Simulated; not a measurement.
in.yaml

```yaml
crystal:
  periodic: [false, false, false]
  atoms:
    - {symbol: N, position_ang: [0.000000, 0.000000, 0.000000]}
    - {symbol: H, position_ang: [1.024021, 0.013755, -0.000070]}
    - {symbol: H, position_ang: [-0.523923, 0.879946, -0.002762]}
    - {symbol: H, position_ang: [-0.500098, -0.893701, 0.002832]}
basis:
  gaussian: {orbitals: def2-SVPD, fitting: {mean_field: def2-universal-jkfit}}
total_charge: 1
magnetization: {spin_polarized: false, initial_magnetization: 1}
correlation: {method: mp2, electrons: all}
scf: {lower_state_search: off}
```

```sh
$ dft run in.yaml --threads 1 --pin off --events-out ev --progress --plain --max-ram 2176MiB
```

Task: Roughly how long does this take on 1 thread of AMD EPYC 9R45, shared host, and how much host memory?

Result: 0.09 s wall and 0.14 GiB.

```
these checks for a lower state are left out or cut short: stability, starts, cluster_reference, orbital_swaps, neighbouring_geometries, increment
131 factors; integrals over basis functions are off by at most 2.1e-1 eV
mean field evaluation 1: about -1517.6819 eV, gradient 2.8e1 eV
mean field evaluation 2: about -1519.0481 eV, gradient 1.1e1 eV
mean field evaluation 4: about -1519.3369 eV, gradient 1.6e-1 eV
mean field evaluation 8: about -1519.3370 eV, gradient 2.0e-6 eV
mean field -1519.33704893 eV, -55.8346067046 hartree, gradient 2.0e-6 eV, S^2 0.750000; 0 other end points of the search recorded, 0 dependent functions left out
reference -1519.33704893 eV, -55.8346067046 hartree; 5, 4 occupied and 39, 40 virtual orbitals, 131 factors
second order -4.15800189 eV of doubles, -0.08503269 eV of singles
Total energy: -1523.58008351 eV, -55.9905353495 hartree
Checks for a lower state left out: stability, starts, cluster_reference, orbital_swaps, neighbouring_geometries, increment
```
